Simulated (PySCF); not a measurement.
Compound: chlorodiacetylene, C4HCl.
Numbering: `[CH:1]#[C:2][C:3]#[C:4][Cl:5]` (hydrogens: H6 on C1)

Method: PBE0-D3(BJ)/def2-SVP geometry optimisation, gas phase in PySCF 2.14.0.

(1) List the bond lengths and angles at this level.

Answers

(1) 
| bond | length (Å) |
| --- | --- |
| C1≡C2 | 1.217 |
| C2–C3 | 1.370 |
| C3≡C4 | 1.218 |
| C4–Cl5 | 1.629 |
| C1–H6 | 1.074 |

A selection of angles:
| angle | degrees |
| --- | --- |
| C2–C1–H6 | 180.0 |
| C1–C2–C3 | 180.0 |
| C2–C3–C4 | 179.9 |
| C3–C4–Cl5 | 179.9 |

The 3 C–C bonds span 1.217 Å (C1≡C2, drawn triple) to 1.370 Å (C2–C3, drawn single), a spread of 0.153 Å.

Point group: C∞v (every atom within 0.08 Å of its image). Stationary, but not proved a minimum.

Cost: about 25 s of CPU time on one thread; the machine was shared, so the figure is rough. These figures are those of the optimisation.
